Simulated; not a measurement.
FeS2 (Pnnm, No. 58), treated with r²SCAN+rVV10 (plane waves, PAW).

Settings: plane-wave cutoff 560 eV, 8×6×10 k mesh (along the axes of the cell as run), Fermi–Dirac smearing 0.01 eV, no spin polarisation, scalar-relativistic PAW data made under PBE.

Computed at the level's own relaxed cell.

Problem. Estimate the band gap, smallest direct gap on the k points sampled and direct gap at Γ that the calculation returns.

Solution. 
- band gap = 1.34 eV (indirect)
- smallest direct gap on the k points sampled = 1.66 eV
- direct gap at Γ = 1.88 eV

The computed numbers hold no vibrational or temperature effects.
